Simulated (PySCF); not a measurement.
One formula, C5H7N, several structures.

PySCF, B3LYP/def2-SVPD, density fitting, gas phase; each molecule at its own PBE0-D3(BJ)/def2-SVP geometry, one conformer. Singlet excitations by full TDDFT with frozen cores, triplets by Tamm–Dancoff TDDFT and ionisation energies by ΔSCF, from the lowest of the holes tried. 

Torsions of the conformers computed, which needn't be the lowest (atom-mapped SMILES):
- `[CH2:1]=[C:2]([CH3:3])[CH2:4][C:5]#[N:6]`: C1–C2–C4–C5 121°
- `[CH3:1]/[CH:2]=[CH:3]\[CH2:4][C:5]#[N:6]`: C2–C3–C4–C5 -122°
- `[CH2:1]=[CH:2][C:3](=[NH:4])[CH:5]=[CH2:6]`: C1–C2–C3–N4 -24°, C2–C3–C5–C6 177°
- `[CH2:1]=[N:2][C@H:3]1[CH2:4][C:5]1=[CH2:6]`: C1–N2–C3–C4 151°
- `[CH3:1]/[CH:2]=[CH:3]/[CH2:4][C:5]#[N:6]`: C2–C3–C4–C5 -121°
- `[H]/[N:2]=[CH:3]/[C@:4]12[CH2:5][C@H:6]1[CH2:7]2`: N2–C3–C4–C5 176°
- `[H]/[N:2]=[CH:3]\[C@:4]12[CH2:5][C@H:6]1[CH2:7]2`: N2–C3–C4–C5 -175°
- `[CH2:1]=[N:2][C@:3]12[CH2:4][C@H:5]1[CH2:6]2`: C1–N2–C3–C4 -169°

Reference: `C=C(C)CC#N`, with HOMO energy -7.64 eV, LUMO energy -0.60 eV, lowest singlet excitation 6.62 eV, lowest triplet excitation 4.35 eV, mean polarisability 65.0 au, dipole moment 3.83 D and vertical ionisation energy 10.00 eV.

Changes against it:

```
               molecule  Δ electronic energy (kcal/mol)  Δ HOMO energy (eV)  Δ LUMO energy (eV)  Δ lowest singlet excitation (eV)  Δ lowest triplet excitation (eV)  Δ mean polarisability (au)  Δ dipole moment (D)  Δ vertical ionisation energy (eV)
             C/C=C/CC#N                             0.0               +0.09               +0.12                             +0.07                             +0.02                        +1.6                +0.57                              -0.14
[H]/N=C/[C@]12C[C@H]1C2                           +37.4               +0.80               -0.04                             -1.39                             -0.14                        +1.0                -1.67                              -1.03
[H]/N=C\[C@]12C[C@H]1C2                           +38.0               +0.59               -0.02                             -1.39                             +0.01                        +0.1                -1.10                              -0.82
     C=N[C@]12C[C@H]1C2                           +46.2               +1.10               -0.21                             -1.88                             -0.58                        +2.6                -2.56                              -1.32
```

Rows whose labels were lost:

```csv
row,Δ electronic energy (kcal/mol),Δ HOMO energy (eV),Δ LUMO energy (eV),Δ lowest singlet excitation (eV),Δ lowest triplet excitation (eV),Δ mean polarisability (au),Δ dipole moment (D),Δ vertical ionisation energy (eV)
P,+39.8,+0.44,-0.19,-1.66,-0.17,+7.2,-2.44,-0.71
Q,+1.3,+0.09,+0.16,+0.05,+0.04,+1.0,+0.59,-0.13
R,+16.6,+0.50,-1.53,-2.61,-1.44,+6.6,-1.75,-0.80
```

Question: Which row belongs to which of `C/C=C\CC#N`, `C=CC(=N)C=C` and `C=N[C@H]1CC1=C`?

Answer: P = `C=N[C@H]1CC1=C`, Q = `C/C=C\CC#N` and R = `C=CC(=N)C=C`. P and Q are told apart most clearly by the electronic energy (+39.8 against +1.3 kcal/mol); P and R are told apart most clearly by the electronic energy (+39.8 against +16.6 kcal/mol); Q and R are told apart most clearly by the lowest singlet excitation (+0.05 against -2.61 eV); Q comes close to the labelled row of `C/C=C/CC#N` in every column.

Timing: 8 timed runs behind this (TDDFT B3LYP/def2-SVPD; inputs of 13 atoms) needed 47 s to 2.4 min of wall time each (median 58 s), on one thread of various Arm Neoverse and Intel Xeon processors (where recorded). Some hosts were shared, so the times are rough.
